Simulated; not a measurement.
# Nb₃In: from a trial structure to a relaxed crystal

Level of theory: DFT PBE, scalar-relativistic, plane waves, PAW. Cutoff 420 eV, Γ-centred k mesh, Gaussian smearing, no spin polarisation in the final step.

Nb₃In was placed on the Li3N structure type (P6/mmm, No. 191), with In in place of N, Nb in place of Li, at a guessed volume.

```
Nb In
1.0
     4.40686    0.00000    0.00000
    -2.20343    3.81645    0.00000
     0.00000    0.00000    4.65098
Nb In
3 1
Direct
  0.00000 0.00000 0.50000
  0.33333 0.66667 0.00000
  0.66667 0.33333 0.00000
  0.00000 0.00000 0.00000
```

Steps on the 6×6×4 mesh (4 atoms). 6 of 6 steps are shown, and the free energy counts from the last. Trial steps that were taken back and renewals of the plane-wave basis can be among the rows.

```tsv
step	ΔF (meV/atom)	V (Å³/atom)	P (GPa)
1	762.3	19.56	47.73
2	227.6	22.11	20.86
3	27.1	24.61	5.49
4	3.8	26.14	-0.63
5	3.1	25.95	0.00
6	0.0	25.95	0.16
```

A final relaxation ran on a 12×12×10 mesh. The relaxed crystal, P6/mmm (No. 191):

Space group P6/mmm (No. 191). a = 4.783 Å, b = 4.783 Å, c = 5.250 Å, α = 90.00°, β = 90.00°, γ = 120.00°
```csv
atom,site,symmetry,x,y,z
Nb,1b,6/mmm,0.0000,0.0000,0.5000
Nb,2c,-6m2,0.3333,0.6667,0.0000
In,1a,6/mmm,0.0000,0.0000,0.0000
```

```yaml
Volume_per_atom: 26.00 Å³
Density: 6.28 g/cm³
Energy_over_the_elements: 1.67 eV/atom
Gap_on_the_12×12×10_mesh: 0 eV (a metal)
```

Formation energies are uncorrected and refer to the elements' standard structures at the same level.

The final run used a 12×12×10 mesh on its 4-atom cell and 0.10 eV smearing. For metals, differences of a few meV/atom aren't resolved.

Symmetry constrained the relaxation, so the result can be a saddle point.

Cost: 3 runs of about 0.81 core-minutes in all, on Intel Xeon 6975P-C (Granite Rapids) (shared hosts).